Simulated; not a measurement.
## One elementary step

Start structure (SiH7OF, closed shell), relaxed at PBE0-D4/def2-TZVP:

```
10
angstrom
Si -0.9765 0.3743 -1.4178
H -0.2795 -0.8003 -0.8212
H -1.7608 -0.1331 -2.5757
H -1.9023 0.9597 -0.4217
H 0.0188 1.3610 -1.8922
H 0.9775 0.5912 1.2880
F 0.6747 1.4460 1.0165
H 0.9755 -1.4752 0.8507
O 1.3401 -0.9799 1.5914
H 0.9325 -1.3437 2.3819
```

The step: SiH₄ + H₂O + HF → SiH₃F ([F][SiH3]) + H₂O + H₂; bonds formed: Si1–F7, H2–H8, H6–O9; bonds broken: Si1–H2, H6–F7, H8–O9. Basis: def2-TZVPP and def2-QZVPP; cores frozen in the correlated methods. Extrapolation: Hartree–Fock as exp(−7.88 √X), correlation as X^−2.97. Energies below are by CCSD(T) at an estimated basis limit (MP2 extrapolated from triple and quadruple zeta, plus CCSD(T) − MP2 in triple zeta).

Problem. What are the electronic barrier and the energy of the step, from the start structure to the end structure? (An estimate is asked for; the value comes from the calculation.)

Solution. By the calculation: Barrier 1.520 eV; step energy -0.798 eV (downhill); reverse barrier, their difference, 2.318 eV. Barrier and step energy count from the start structure, the reverse barrier from the end structure.

The saddle point: One imaginary mode of 875i cm⁻¹.
```tsv
pair	start (Å)	saddle (Å)	end (Å)
Si1–F7	3.13	1.82	1.61
H2–H8	2.20	1.03	0.75
H6–O9	1.64	1.04	0.96
Si1–H2	1.49	1.65	4.67
H6–F7	0.95	1.41	2.26
H8–O9	0.96	1.19	2.54
```

Zero-point energy (harmonic, PBE0-D4): ZPE is 1.847 eV at the start and 1.814 eV at the saddle, so the barrier goes from 1.520 to 1.487 eV.

T1 diagnostic: at most 0.012.

Labels in which every atom is bracketed show which atoms are joined, not bond orders.

For scale, one of the runs: CCSD(T)/def2-TZVPP, 202 basis functions (an equivalent command: `dft run in.yaml --threads 4`). Hardware: 4 CPU threads, shared host. Wall time 41 s; peak host memory 2.6 GiB.
